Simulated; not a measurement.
Total energies of C$_{2}$H$_{4}$F$_{3}$N, SMILES `CNC(F)(F)F`.

Cartesian coordinates in Å:
```
C 1.1864 0.1643 0.3638
N 0.0921 0.3230 -0.5785
C -1.0865 -0.3486 -0.2720
F -0.8995 -1.6713 -0.2617
F -2.0253 -0.0532 -1.1733
F -1.6146 -0.0449 0.9419
H 0.9649 0.5580 1.3619
H 2.0602 0.6786 -0.0346
H 1.4344 -0.8933 0.4516
H -0.1122 1.2874 -0.7991
```

Charge 0, multiplicity 1. The geometry is a stationary point of PBE0-D4/def2-TZVP. Basis def2-TZVPP.

RPA on PBE orbitals: Hartree–Fock energy of these orbitals -430.96102 Eh, correlation -1.96903 Eh (frozen core).

```csv
functional,energy without D4 (Eh),D4 term (kJ/mol)
PBE,-432.65498,-15.7
revPBE,-432.95567,-59.2
BLYP,-433.02336,-36.0
r2SCAN,-432.90726,-3.9
B97M-V,-432.98649,–
PBE0,-432.66557,-13.0
HSE06 (plane-wave form),-432.64665,-11.9
BHLYP,-432.91347,-16.4
ωB97X-V,-432.96641,–
B2PLYP,-432.83190,–
```

Question: Give the same for LDA (SPW92), B3LYP, r2SCANh, r2SCAN0, CAM-B3LYP, LC-ωPBE, ωB97M-V, PBE-QIDH. (Estimate.)

Answer: the program gave:
```csv
functional,energy without D4 (Eh),D4 term (kJ/mol)
LDA (SPW92),-430.04818,–
B3LYP,-433.10365,-25.0
r2SCANh,-432.88461,-4.1
r2SCAN0,-432.85215,-4.4
CAM-B3LYP,-432.97574,-12.8
LC-ωPBE,-432.86520,–
ωB97M-V,-432.98044,–
PBE-QIDH,-432.61180,–
```

B3LYP takes the VWN-RPA correlation (the form of Gaussian; ORCA's B3LYP/G). HSE06 is the plane-wave form, built on full-range PBE exchange. The double hybrids freeze the cores in their second-order part.

LC-ωPBE has ω = 0.4 bohr⁻¹.

Wall-clock times of runs on this molecule (10 atoms): LC-wPBE/def2-TZVPP single point, 3.2 s; PBE0-D4/def2-TZVPP single point, 4.1 s; B97M-V/def2-TZVPP single point, 7 s; wB97M-V/def2-TZVPP single point, 11 s; PBE0-D4/def2-TZVP relaxation, 40 s; PBE0-D4/def2-TZVP vibrational analysis, 2.9 min. They ran on 4 threads of Intel Xeon Platinum 8259CL. The hosts were shared, so the times are rough. The program was a development build.
